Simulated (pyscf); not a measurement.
F–N•–F + F–SiH₂–F → F–N(F)–SiH(F)–F + H atom (H•) (substitution at Si; doublet surface; H–Si broken, N–Si formed). Optimised with ωB97X-D3(BJ)/def2-SVP in PySCF. Energies in kcal/mol from the separated reactants.

```json
[
 {"level": "ωB97X-D3(BJ)/def2-TZVP", "barrier": "___", "reaction energy": "___"},
 {"level": "PBE/def2-TZVP", "barrier": "32.3", "reaction energy": "+32.0"},
 {"level": "PBE0-D3(BJ)/def2-TZVP", "barrier": "37.6", "reaction energy": "+32.0"},
 {"level": "M06-2X/def2-TZVP", "barrier": "39.3", "reaction energy": "+28.0"},
 {"level": "ωB97M-D3(BJ)/def2-TZVP", "barrier": "41.9", "reaction energy": "+30.9"},
 {"level": "HF/def2-TZVP", "barrier": "___", "reaction energy": "+38.3"}
]
```

Q: Complete the blanks.

A: 
- ωB97X-D3(BJ)/def2-TZVP, barrier: 42.7
- ωB97X-D3(BJ)/def2-TZVP, reaction energy: +32.2
- HF/def2-TZVP, barrier: 64.4

The functionals in the table span 10.5 kcal/mol in this barrier, from PBE to ωB97X-D3(BJ)/def2-TZVP. The same reactants have a lower exit, to F–NH–F + F–SiH•–F (barrier +27.7 kcal/mol at ωB97M-D3(BJ)/def2-TZVP, against +41.9 kcal/mol here). F–N(F)–SiH(F)–F lies 95.7 kcal/mol over its isomer F–NH–Si(F)(F)–F (electronic energy, ωB97M-D3(BJ)/def2-TZVP). This is the saddle that the search found; another between the same sides may lie lower. The angle at the attacked Si is 156°.
